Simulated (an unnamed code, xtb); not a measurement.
Breaking the S1–S2 bond in S2 (multiplicity 3 held). Energies count from the point at 1.904 Å.


```csv
level,energy at R = 7.615 Å (kcal/mol),cost
GFN2-xTB,113.34,-
RO-HF/cc-pV(D+d)Z,287.73,-
U-HF/cc-pV(D+d)Z,57.99,-
U-MP2/cc-pV(D+d)Z,105.56,-
U-SCS-MP2/cc-pV(D+d)Z,98.07,-
U-CCSD/cc-pV(D+d)Z,91.21,-
U-CCSD(T)/cc-pV(D+d)Z,93.64,-
"CASSCF(12,8)/cc-pV(D+d)Z",74.35,-
"SC-NEVPT2 on CASSCF(12,8)/cc-pV(D+d)Z",87.27,-
"FIC-NEVPT4(SD) on CASSCF(12,8)/cc-pV(D+d)Z",84.77,×1
"FIC-MRCISD on CASSCF(12,8)/cc-pV(D+d)Z",83.11,-
"FIC-MRCISD+Q on CASSCF(12,8)/cc-pV(D+d)Z",84.15,×1
```

The rows run from 57.99 (U-HF/cc-pV(D+d)Z) to 287.73 kcal/mol (RO-HF/cc-pV(D+d)Z). In cc-pV(D+d)Z the value moves U-HF 57.99, U-MP2 105.56, U-CCSD 91.21, U-CCSD(T) 93.64, a shift of 35.65 from U-HF to U-CCSD(T).

Restricted levels (R-, RO-) in cc, def2 and unpolarised 6-31G sets keep to the state of the molecule at rest. Unrestricted levels (U-) break spin symmetry where that is lower. Active spaces are followed from rest. Curves can end on different states.

Cores are frozen in the correlated methods.

Doubts at one or more of the structures used: a restricted determinant that unrestricted orbitals would lower (RO-HF/cc-pV(D+d)Z); a spin-contaminated determinant (U-HF/cc-pV(D+d)Z, U-MP2/cc-pV(D+d)Z, U-SCS-MP2/cc-pV(D+d)Z, U-CCSD/cc-pV(D+d)Z, U-CCSD(T)/cc-pV(D+d)Z); the program's own flag: large difference (U-CCSD/cc-pV(D+d)Z, U-CCSD(T)/cc-pV(D+d)Z).

The values were computed with the unnamed code (Gaussian basis) for Hartree–Fock, density functionals and correlated methods; xtb for the GFN methods.  The GFN methods have no spin term and hold the electronic entropy of 300 K.

Costs are rough ratios of core time to FIC-NEVPT4(SD) on CASSCF(12,8)/cc-pV(D+d)Z (about 4 s over the structures, on one shared machine); a dash marks a level with no comparable run of its own.

The unnamed code is a program for electronic structure.
